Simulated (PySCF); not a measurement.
Screening by computed properties: pick the candidate that meets the target.

Each SMILES stands for a single optimised conformer of the isolated species, non-relativistic unless stated; the electronic structure was computed with PySCF and density fitting.

Dipoles, sizes and rotational constants follow the conformer. The torsions of the flexible species, by atom-mapped SMILES:
- `[CH3:1][O:2][CH2:3][C@@H:4]([F:5])[Cl:6]`: C1–O2–C3–C4 -177°, O2–C3–C4–F5 77°
- `[H]/[P:5]=[C:3](\[CH:2]=[CH2:1])[F:4]`: C1–C2–C3–F4 0°
- `[H]/[N:1]=[CH:2]\[CH2:3]/[CH:4]=[CH:5]\[SiH2:6][Cl:7]`: N1–C2–C3–C4 117°, C2–C3–C4–C5 102°, C4–C5–Si6–Cl7 -62°
- `[CH:1]#[C:2]/[C:3]([F:4])=[CH:5]/[CH:6]=[CH:7]\[CH:8]=[CH2:9]`: C3–C5–C6–C7 180°, C6–C7–C8–C9 180°
- `[CH:1]#[C:2][C@@:3]([F:4])([CH2:5][SiH3:6])[SiH2:7][OH:8]`: C2–C3–C5–Si6 -68°, C2–C3–Si7–O8 168°, H–O8–Si7–C3 -47°

The conformers of `F/C=C\C1=C[C@@H]2[C@@H]3[C@H]1[C@H]23` aren't listed.

Question: Wanted: static isotropic polarisability between 80 au and 100 au (CAM-B3LYP/def2-SVPD) and lowest singlet excitation above 5.2 eV (TDDFT CAM-B3LYP/def2-SVPD), at GFN2-xTB geometries. Which candidate meets both?
A. `C1=C(/C=C\F)[C@@H]2[C@@H]3[C@H]1[C@H]23`
B. `[H]/N=C\C/C=C\[SiH2]Cl`
C. `[H]/P=C(/F)C=C`
D. `COC[C@@H](F)Cl`
E. `C#C[C@H]1C/C(=C/F)C1=C`
F. `N#CC=O`
G. `C#CC#C/C(C)=C(\C)F`

Answer: E. Computed values:
```
                                species  static isotropic polarisability  lowest singlet excitation
                                 N#CC=O                          30.6 au                    3.82 eV
                         COC[C@@H](F)Cl                          58.6 au                    7.41 eV
                         [H]/P=C(/F)C=C                          71.6 au                    4.59 eV
C1=C(/C=C\F)[C@@H]2[C@@H]3[C@H]1[C@H]23                          88.5 au                    4.81 eV
                 C#C[C@H]1C/C(=C/F)C1=C                          92.7 au                    5.38 eV
                 [H]/N=C\C/C=C\[SiH2]Cl                          94.4 au                    5.08 eV
                     C#CC#C/C(C)=C(\C)F                         107.4 au                    4.37 eV
```

Question: Wanted: dipole moment between 1.2 D and 2 D (CAM-B3LYP/def2-SVPD) and HOMO energy below -7.5 eV (CAM-B3LYP/def2-SVPD), at GFN2-xTB geometries. Which candidate meets both?
A. `C#CC#C/C(C)=C(/C)F`
B. `C(/C/C=N\[H])=C/[SiH2]Cl`
C. `C#C[C@H]1C/C(=C/F)C1=C`
D. `C(/C=C\C=C(\C#C)F)=C`
E. `N#CC=O`
F. `C([C@@]([SiH2]O)(F)C[SiH3])#C`
G. `C#CC#C/C(C)=C(\C)F`

Answer: C. Computed values:
```
                      species  dipole moment  HOMO energy
           C#CC#C/C(C)=C(\C)F         0.65 D     -7.75 eV
C([C@@]([SiH2]O)(F)C[SiH3])#C         0.97 D     -8.96 eV
       C#C[C@H]1C/C(=C/F)C1=C         1.50 D     -8.02 eV
         C(/C=C\C=C(\C#C)F)=C         1.82 D     -7.38 eV
                       N#CC=O         2.34 D    -10.81 eV
           C#CC#C/C(C)=C(/C)F         2.71 D     -7.62 eV
     C(/C/C=N\[H])=C/[SiH2]Cl         3.34 D     -8.78 eV
```

Question: Wanted: lowest triplet excitation (Tamm–Dancoff) between 3.6 eV and 5 eV (TDA CAM-B3LYP/def2-SVPD) and electronic spatial extent ⟨r²⟩ about the centre of nuclear charge below 1600 bohr² (CAM-B3LYP/def2-SVPD), at GFN2-xTB geometries. Which candidate meets both?
A. `C#C/C(F)=C/C=C\C=C`
B. `C=C/C(=P\[H])F`
C. `C#CC#C/C(C)=C(\C)F`
D. `COC[C@@H](F)Cl`
E. `C(C#N)=O`
F. `[H]/N=C\C/C=C\[SiH2]Cl`
G. `C#CC#C/C(C)=C(/C)F`

Answer: F. Computed values:
```csv
species,lowest triplet excitation (Tamm–Dancoff),electronic spatial extent ⟨r²⟩ about the centre of nuclear charge
C=C/C(=P\[H])F,2.07 eV,564 bohr²
C#C/C(F)=C/C=C\C=C,2.22 eV,1840 bohr²
C#CC#C/C(C)=C(/C)F,2.90 eV,1704 bohr²
C#CC#C/C(C)=C(\C)F,3.07 eV,1690 bohr²
C(C#N)=O,3.17 eV,251 bohr²
[H]/N=C\C/C=C\[SiH2]Cl,4.03 eV,1412 bohr²
COC[C@@H](F)Cl,6.87 eV,941 bohr²
```

Question: Wanted: HOMO–LUMO gap below 9 eV (CAM-B3LYP/def2-SVPD) and smallest rotational constant below 1 GHz (GFN2-xTB), at GFN2-xTB geometries. Which candidate meets both?
A. `COC[C@@H](F)Cl`
B. `N#CC=O`
C. `C/C(=C(\F)C)C#CC#C`
D. `[H]/P=C(/F)C=C`
E. `[SiH3]C[C@](F)(C#C)[SiH2]O`

Answer: C. Computed values:
```csv
species,HOMO–LUMO gap,smallest rotational constant
[H]/P=C(/F)C=C,6.77 eV,2.036 GHz
C/C(=C(\F)C)C#CC#C,7.51 eV,0.623 GHz
N#CC=O,8.77 eV,4.707 GHz
[SiH3]C[C@](F)(C#C)[SiH2]O,9.46 eV,0.768 GHz
COC[C@@H](F)Cl,10.70 eV,1.188 GHz
```

Run times: 10 timed runs behind this (TDDFT CAM-B3LYP/def2-SVPD; inputs of 5 to 17 atoms) took 7 s to 2.9 min of wall time each (median 74 s), on one thread of various AMD EPYC, Arm Neoverse and Intel Xeon processors (where recorded). Some hosts were shared with other jobs, which can slow a run.
